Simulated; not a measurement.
**How far each method lies from UCCSDT(Q) for CHGaP⁺, quintet**

Geometry: that of the CHGaP, quartet, kept fixed.

| atom | x (Å) | y (Å) | z (Å) |
| --- | --- | --- | --- |
| C | -0.1287 | 1.2023 | 0.7039 |
| P | 0.0170 | -0.3648 | 1.5276 |
| Ga | 0.0074 | -0.0753 | -0.8100 |
| H | 0.4990 | 2.0931 | 0.7011 |

Basis cc-pVTZ. Correlated methods freeze the noble-gas cores and the filled d shells of p-block atoms, which leaves 12 electrons in 101 orbitals. R marks a restricted (for open shells ROHF) determinant, U an unrestricted one. No spin–orbit coupling is included, and no scalar relativity.

Full CI isn't at hand for all of this; UCCSDT(Q) serves as the reference, and is uncertain by the last step of the cluster series or more.

* UHF ⟨S²⟩: 6.058
* T1 diagnostic (RCCSD): 0.0264
* largest doubles amplitude (RCCSD): 0.039
* T1 diagnostic (UCCSD): 0.0278

Question: From what is known of these methods and the diagnostics, rank them by the size of their error in total energy against UCCSDT(Q) in cc-pVTZ, smallest first (an estimate: the text doesn't fix the numbers).
A. UHF
B. UCCSD(T)
C. UCCSD
D. UMP2
E. UCCSDT

Answer: E (2.6 kJ/mol), B (7.0 kJ/mol), C (46.1 kJ/mol), D (140.9 kJ/mol), A (822.8 kJ/mol).

All errors are against UCCSDT(Q) in cc-pVTZ. Within each family the higher level lies nearer, as is usual though not guaranteed.

Timing: 69 timed runs behind this (inputs of 4 atoms; 1 unconverged or failed) lasted 2.3 s to 13 min of wall time each (median 6.5 s), on 1 to 2 threads of AMD EPYC 7R13, plus one NVIDIA H100 GPU for 64 of the runs. The hosts and some GPUs were shared, and the program was a development build.
